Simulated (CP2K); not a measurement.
# C4H9P (SMILES C1CCPC1) at PM6, part 2 of 2

CP2K 2026.2.

### 3 The triplet at the same level

run.inp

```
&GLOBAL
    PROJECT run
    RUN_TYPE ENERGY
    PRINT_LEVEL MEDIUM
&END

&FORCE_EVAL
    METHOD QUICKSTEP
    &DFT
        MULTIPLICITY 3
        LSD T
        &QS
            METHOD PM6
            EPS_DEFAULT 1.0E-10
            &SE
                &COULOMB
                    CUTOFF [angstrom] 50
                    RC_RANGE [angstrom] 0
                &END
                &EXCHANGE
                    CUTOFF [angstrom] 50
                    RC_RANGE [angstrom] 0
                &END
            &END
        &END
        &POISSON
            PERIODIC NONE
            POISSON_SOLVER ANALYTIC
        &END
        &SCF
            SCF_GUESS ATOMIC
            EPS_SCF 1.0E-07
            MAX_SCF 100
            ADDED_MOS 4
            &DIAGONALIZATION
                ALGORITHM STANDARD
            &END
            &MIXING
                METHOD DIRECT_P_MIXING
                ALPHA 0.4
            &END
        &END
        &PRINT
            &MOMENTS
                PERIODIC F
                REFERENCE COM
                MAX_MOMENT 1
            &END
            &MO ON
                ENERGIES T
                OCCUPATION_NUMBERS T
                NDIGITS 6
                &EACH
                    QS_SCF 0
                &END
                ADD_LAST NUMERIC
            &END
            &HIRSHFELD OFF
            &END
        &END
    &END
    &SUBSYS
        &CELL
            ABC 13.6 13.9 14.1
            PERIODIC NONE
        &END
        &COORD
            C      6.009700     8.013805     7.138045
            C      6.517480     6.983125     8.140335
            C      7.805600     6.428285     7.545055
            P      7.437860     6.085185     5.751615
            C      6.074110     7.376325     5.746425
            H      6.661050     8.889375     7.169005
            H      4.995610     8.338295     7.373065
            H      5.782820     6.181565     8.246745
            H      6.687050     7.426785     9.122415
            H      8.604390     7.173215     7.596215
            H      8.157360     5.522975     8.040645
            H      6.580910     5.010625     6.040545
            H      6.280690     8.123465     4.977585
            H      5.135210     6.886525     5.482255
        &END
    &END
&END
```

Launch:

```console
$ OMP_NUM_THREADS=1 cp2k.psmp -i run.inp > run.out 2>&1
```

The program printed:

```text
CP2K| version string:                                       CP2K version 2026.2
 CP2K| Input file name                                                   run.inp

 GLOBAL| Basis set file name                                           BASIS_SET
 GLOBAL| Potential file name                                           POTENTIAL
 GLOBAL| Coordinate file name                                      __STD_INPUT__
 GLOBAL| Method name                                                        CP2K
 GLOBAL| Project name                                                        run
 GLOBAL| Run type                                                         ENERGY
 GLOBAL| FFT library                                                       FFTW3
 GLOBAL| Diagonalization library                                       ScaLAPACK
 GLOBAL| Global print level                                               MEDIUM
 GLOBAL| Total number of message passing processes                             1
 GLOBAL| Number of threads for this process                                    1
 GLOBAL| CPU model name                                                  UNKNOWN

 CELL| Volume [angstrom^3]:                                          2665.464000
 CELL| Vector a [angstrom]:      13.600     0.000     0.000   |a| =    13.600000
 CELL| Vector b [angstrom]:       0.000    13.900     0.000   |b| =    13.900000
 CELL| Vector c [angstrom]:       0.000     0.000    14.100   |c| =    14.100000
 CELL| Angle (b,c), alpha [degree]:                                    90.000000
 CELL| Angle (a,c), beta  [degree]:                                    90.000000
 CELL| Angle (a,b), gamma [degree]:                                    90.000000
 CELL| Numerically orthorhombic:                                             YES
 CELL| Periodicity                                                          NONE

 GENERATE|  Preliminary Number of Bonds generated:                             0
 GENERATE|  Achieved consistency in connectivity generation.

                                   2008 - 2015

 SEMIEMPIRICAL|                             Coulomb Integral cutoff/taper values
 SEMIEMPIRICAL| Cutoff [a.u.]                                             94.486
 SEMIEMPIRICAL| Taper  [a.u.]                                             94.486
 SEMIEMPIRICAL| Range  [a.u.]                                              0.000

 SEMIEMPIRICAL|                            Exchange Integral cutoff/taper values
 SEMIEMPIRICAL| Cutoff [a.u.]                                             94.486
 SEMIEMPIRICAL| Taper  [a.u.]                                             94.486
 SEMIEMPIRICAL| Range  [a.u.]                                              0.000

 ATOMIC KIND INFORMATION

  1. Atomic kind: C                                     Number of atoms:       4

     Orbital Basis Set                                             Carbon_STO-6G

       Number of orbital shell sets:                                           2
       Number of orbital shells:                                               2
       Number of primitive Cartesian functions:                               12
       Number of Cartesian basis functions:                                    4
       Number of spherical basis functions:                                    4
       Norm type:                                                              2

     AE Potential information for                                         Carbon
       Gaussian exponent of the core charge distribution:               3.373250
       Electronic configuration (s p d ...):                       2   2   0   0

  2. Atomic kind: P                                     Number of atoms:       1

     Orbital Basis Set                                         Phosphorus_STO-6G

       Number of orbital shell sets:                                           3
       Number of orbital shells:                                               3
       Number of primitive Cartesian functions:                               18
       Number of Cartesian basis functions:                                   10
       Number of spherical basis functions:                                    9
       Norm type:                                                              2

     AE Potential information for                                     Phosphorus
       Gaussian exponent of the core charge distribution:               1.779993
       Electronic configuration (s p d ...):                       2   3   0   0

  3. Atomic kind: H                                     Number of atoms:       9

     Orbital Basis Set                                           Hydrogen_STO-6G

       Number of orbital shell sets:                                           1
       Number of orbital shells:                                               1
       Number of primitive Cartesian functions:                                6
       Number of Cartesian basis functions:                                    1
       Number of spherical basis functions:                                    1
       Norm type:                                                              2

     AE Potential information for                                       Hydrogen
       Gaussian exponent of the core charge distribution:              12.500000
       Electronic configuration (s p d ...):                       1   0   0   0

 MOLECULE KIND INFORMATION

 All atoms are their own molecule, skipping detailed information

 TOTAL NUMBERS AND MAXIMUM NUMBERS

[... 68 lines left out ...]
  Step     Update method      Time    Convergence         Total energy    Change
[... 59 lines left out ...]
  *** SCF run converged in    57 steps ***

  Core-core repulsion energy [eV]:                           2405.08571030010353
  Core Hamiltonian energy [eV]:                             -1197.33213106746575
  Two-electron integral energy [eV]:                        -3916.51220519386607
  Electronic energy [eV]:                                   -3155.58823366439901

  Total energy [eV]:                                         -750.50252336429492

  Atomic reference energy [eV]:                               754.95007226373787
  Heat of formation [kcal/mol]:                               102.56292225635525

 MO| ALPHA EIGENVALUES AND OCCUPATION NUMBERS
 MO|
 MO|  Index      Eigenvalue [a.u.]        Eigenvalue [eV]             Occupation
 MO|      1              -1.066785             -29.028703               1.000000
 MO|      2              -0.919054             -25.008718               1.000000
 MO|      3              -0.841537             -22.899391               1.000000
[... 16 lines of this table left out ...]
 MO|     20               0.185214               5.039927               0.000000
 MO| Sum:                                                              16.000000
 MO| E(Fermi):           -0.157300 a.u.         -4.280358 eV
 MO| Band gap:            0.271873 a.u.          7.398041 eV

 MO| BETA EIGENVALUES AND OCCUPATION NUMBERS
 MO|
 MO|  Index      Eigenvalue [a.u.]        Eigenvalue [eV]             Occupation
 MO|      1              -1.062625             -28.915485               1.000000
 MO|      2              -0.913425             -24.855562               1.000000
 MO|      3              -0.832923             -22.664991               1.000000
[... 14 lines of this table left out ...]
 MO|     18               0.174692               4.753598               0.000000
 MO| Sum:                                                              14.000000
 MO| E(Fermi):           -0.386875 a.u.        -10.527393 eV
 MO| Band gap:            0.313816 a.u.          8.539381 eV

 POPULATION ANALYSIS

 # Atom  Element  Kind  Atomic population (alpha,beta)   Net charge  Spin moment
      1     C        1           2.108009     2.100444    -0.208453     0.007565
      2     C        1           2.117728     2.091497    -0.209226     0.026231
      3     C        1           2.381084     2.145001    -0.526085     0.236083
[... 10 lines of this table left out ...]
     14     H        3           0.426350     0.426584     0.147066    -0.000234
 # Total charge and spin        16.000000    14.000000     0.000000

 SE_DIPOLE| Dipole type                                             non-periodic
 SE_DIPOLE| Moment [a.u.]          -0.18807608       0.38568068       0.21433598
 SE_DIPOLE| Moment [Debye]         -0.47804168       0.98030241       0.54478766
 SE_DIPOLE| Derivative [a.u.]       0.00000000       0.00000000       0.00000000

 ENERGY| Total FORCE_EVAL ( QS ) energy [hartree]            -27.580461446596708

 MEMORY| Estimated peak process memory [MiB]                                 139

 -------------------------------------------------------------------------------
 ----                             MULTIGRID INFO                            ----
 -------------------------------------------------------------------------------
 total grid count     :          1332              cutoff [a.u.]            1.00

 -------------------------------------------------------------------------------
 -                                                                             -
 -                                T I M I N G                                  -
 -                                                                             -
 -------------------------------------------------------------------------------
 SUBROUTINE                       CALLS  ASD         SELF TIME        TOTAL TIME
                                MAXIMUM       AVERAGE  MAXIMUM  AVERAGE  MAXIMUM
 CP2K                                 1  1.0    0.005    0.005    0.294    0.294
 qs_energies                          1  2.0    0.000    0.000    0.282    0.282
 scf_env_do_scf                       1  3.0    0.000    0.000    0.279    0.279
 scf_env_do_scf_inner_loop           57  4.0    0.006    0.006    0.279    0.279
 qs_scf_new_mos                      57  5.0    0.001    0.001    0.194    0.194
 calculate_dm_sparse                114  6.0    0.001    0.001    0.116    0.116
 cp_dbcsr_plus_fm_fm_t              114  7.0    0.002    0.002    0.114    0.114
 dbcsr_multiply_generic             114  8.0    0.005    0.005    0.086    0.086
 qs_ks_update_qs_env                 57  5.0    0.000    0.000    0.068    0.068
 rebuild_ks_matrix                   57  6.0    0.000    0.000    0.064    0.064
 build_se_fock_matrix                57  7.0    0.001    0.001    0.064    0.064
 build_fock_matrix_coulomb           57  8.0    0.015    0.015    0.042    0.042
 make_m2s                           228  9.0    0.003    0.003    0.042    0.042
 eigensolver_simple                 114  6.0    0.004    0.004    0.031    0.031
 dbcsr_complete_redistribute        342  8.3    0.018    0.018    0.030    0.030
 -------------------------------------------------------------------------------

 -------------------------------------------------------------------------------
```

Wall time 0.71 s (1 thread of Arm Neoverse N1, shared host); peak memory 0.14 GiB.

### 4 Summary of results

This closing draws on all 2 parts.

Level: PM6.

| quantity | value |
| --- | --- |
| singlet: total energy | -27.76128 Eh |
| singlet: dipole moment | 1.52 D |
| singlet: HOMO energy | -9.22 eV |
| singlet: LUMO energy | 2.86 eV |
| singlet: HOMO–LUMO gap | 12.08 eV |
| singlet: heat of formation | -10.9 kcal/mol |
| triplet: total energy | -27.58046 Eh |
| triplet: dipole moment | 1.22 D |
| triplet: HOMO energy (highest over α and β) | -4.28 eV |
| triplet: LUMO energy (lowest over α and β) | -1.99 eV |
| triplet: heat of formation | 102.6 kcal/mol |
| vertical energy of the triplet above the singlet | 4.920 eV |

What this shows: At this shape the triplet lies 4.92 eV (475 kJ/mol) above the singlet.
